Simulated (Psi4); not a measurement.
**MP2/heavy-aug-cc-pVDZ (density fitting, density fitting for correlation, sweep point 3) run of SiO2 (silicon dioxide molecule)**

What is the vertical ionisation energy of SiO2 (silicon dioxide molecule) at MP2/heavy-aug-cc-pVDZ (density fitting, density fitting for correlation, sweep point 3)? 

The results are computed with Psi4 1.11.

## (1) The molecule

The species is SiO2 (3 atoms), meant as a singlet with charge 0. As SMILES, `O=[Si]=O`. The shape is that of a PBE0-D4/def2-TZVP optimisation.

Bond lengths: O1–Si2 1.506 Å, Si2–O3 1.506 Å. Angles: O1–Si2–O3 180.0°.

## (2) The energy at MP2/heavy-aug-cc-pVDZ (density fitting, density fitting for correlation, sweep point 3)

Input file o2si.in:

```
memory 1600 mb

molecule m {
  0 1
  O      0.697730     1.229600     0.518760
  Si    -0.000010     0.000000     0.000000
  O     -0.697730    -1.229610    -0.518760
  symmetry c1
}

set reference rhf
set puream true
set scf_type df
set num_frozen_docc 7

energy_value, wavefunction = energy('mp2/heavy-aug-cc-pVDZ', return_wfn=True)
print_variables()
```

On the command line:

```sh
$ psi4 -n 1 o2si.in o2si.out
```

o2si.out:

```text
[...]
  Running in c1 symmetry.
[...]
  Nuclear repulsion =   89.956438948079580
[...]
  Multiplicity = 1
[...]
  Nalpha       = 15
  Nbeta        = 15
[...]
    Number of basis functions: 73
[...]
   @DF-RHF iter   1:  -438.40700753486669   -9.06316e-01   1.04709e-02 DIIS/ADIIS
[...]
   @DF-RHF iter  11:  -438.65222229363184   -6.82121e-13   1.89928e-09 DIIS
[...]
    Orbital Energies [Eh]
    ---------------------
    Doubly Occupied:
       1A    -68.905768     2A    -20.596046     3A    -20.596030
       4A     -6.253877     5A     -4.359606     6A     -4.359220
       7A     -4.359220     8A     -1.335455     9A     -1.309226
      10A     -0.658192    11A     -0.573926    12A     -0.556473
      13A     -0.556473    14A     -0.510525    15A     -0.510525
[...]
  @DF-RHF Final Energy:  -438.65222229363184
   => Energetics <=
    Nuclear Repulsion Energy =             89.9564389480795796
    One-Electron Energy =                -786.3362010759735767
    Two-Electron Energy =                 257.7275398342621315
    Total Energy =                       -438.6522222936318371
[...]
 Multipole Moments:
 ------------------------------------------------------------------------------------
     Multipole            Electronic (a.u.)      Nuclear  (a.u.)        Total (a.u.)
 ------------------------------------------------------------------------------------
 L = 1.  Multiply by 2.5417464519 to convert [e a0] to [Debye]
 Dipole X            :         -0.0000301           -0.0000001           -0.0000302
 Dipole Y            :         -0.0000005           -0.0000000           -0.0000005
 Dipole Z            :         -0.0000017           -0.0000000           -0.0000017
 Magnitude           :                                                    0.0000302
[...]
```

It took 3.9 s on 1 thread of Intel Xeon at 2.70GHz, shared host; peak memory 0.26 GiB.

## (3) The doublet cation at the same level

Input file input.in:

```
memory 1600 MB

molecule molecule1 {
  1 2
  O      0.697730     1.229600     0.518760
  Si    -0.000010     0.000000     0.000000
  O     -0.697730    -1.229610    -0.518760
  symmetry c1
}

set {
  basis heavy-aug-cc-pVDZ
  reference uhf
  puream true
  scf_type df
  num_frozen_docc 7
  maxiter 100
}

e_tot, wfn = energy('mp2', return_wfn=True)
print_variables()
```

On the command line:

```sh
$ psi4 input.in input.out -n 1
```

input.out:

```text
[...]
  Running in c1 symmetry.
[...]
  Nuclear repulsion =   89.956438948079580
[...]
  Multiplicity = 2
[...]
  Nalpha       = 15
  Nbeta        = 14
[...]
    Number of basis functions: 73
[...]
   @DF-UHF iter   1:  -438.06753733013159   -5.66845e-01   6.74731e-03 DIIS/ADIIS
[...]
   @DF-UHF iter  19:  -438.23433943064293    1.82354e-10   9.87201e-09 DIIS
[...]
   @S^2 Observed:                1.088182529E+00
[...]
    Orbital Energies [Eh]
    ---------------------
    Alpha Occupied:
       1A    -69.206031     2A    -20.971218     3A    -20.971204
       4A     -6.554656     5A     -4.664521     6A     -4.661276
       7A     -4.654813     8A     -1.729321     9A     -1.709697
      10A     -1.001725    11A     -0.973899    12A     -0.956810
      13A     -0.942261    14A     -0.909447    15A     -0.883998
    Alpha Virtual:
      16A     -0.255047    17A     -0.165932    18A     -0.163532
      19A     -0.072629    20A     -0.070926    21A     -0.061912
      22A     -0.060800    23A     -0.005726    24A     -0.005638
      25A      0.028595    26A      0.029914    27A      0.034120
[...]
  @DF-UHF Final Energy:  -438.23433943064293
   => Energetics <=
    Nuclear Repulsion Energy =             89.9564389480795796
    One-Electron Energy =                -776.5294590265509669
    Two-Electron Energy =                 248.3386806478284257
    Total Energy =                       -438.2343394306429332
  UHF NO Occupations:
  HONO-2 :   13  A 1.9921894
  HONO-1 :   14  A 1.8322288
[...]
 Multipole Moments:
 ------------------------------------------------------------------------------------
     Multipole            Electronic (a.u.)      Nuclear  (a.u.)        Total (a.u.)
 ------------------------------------------------------------------------------------
 L = 1.  Multiply by 2.5417464519 to convert [e a0] to [Debye]
 Dipole X            :         -0.0004404           -0.0000001           -0.0004405
 Dipole Y            :         -0.0000090           -0.0000000           -0.0000090
 Dipole Z            :         -0.0000650           -0.0000000           -0.0000650
 Magnitude           :                                                    0.0004454
[...]
```

It took 3.9 s on 1 thread of Intel Xeon at 2.70GHz, shared host; peak memory 0.26 GiB.

## (4) Results

At MP2/heavy-aug-cc-pVDZ (density fitting, density fitting for correlation, sweep point 3), 7 core orbitals frozen:

| quantity | value |
| --- | --- |
| singlet SiO2: total energy | -439.15256 Eh |
| singlet SiO2: HOMO energy (Hartree–Fock orbitals) | -13.89 eV |
| singlet SiO2: LUMO energy (Hartree–Fock orbitals) | -0.30 eV |
| singlet SiO2: HOMO–LUMO gap (Hartree–Fock orbitals) | 13.59 eV |
| singlet SiO2: correlation energy (7 core orbitals frozen) | -500.3 mEh |
| doublet cation: total energy | -438.64652 Eh |
| doublet cation: HOMO energy (Hartree–Fock orbitals) (highest over α and β) | -18.66 eV |
| doublet cation: LUMO energy (Hartree–Fock orbitals) (lowest over α and β) | -9.27 eV |
| doublet cation: correlation energy (7 core orbitals frozen) | -412.2 mEh |
| doublet cation: ⟨S²⟩ of the reference determinant | 1.088 |
| vertical ionisation energy (to the doublet cation) | 13.770 eV |

The vertical ionisation energy comes to 13.77 eV (1329 kJ/mol). ⟨S²⟩ (doublet cation) is 1.09 where a pure doublet has 0.75: the reference is spin-contaminated.
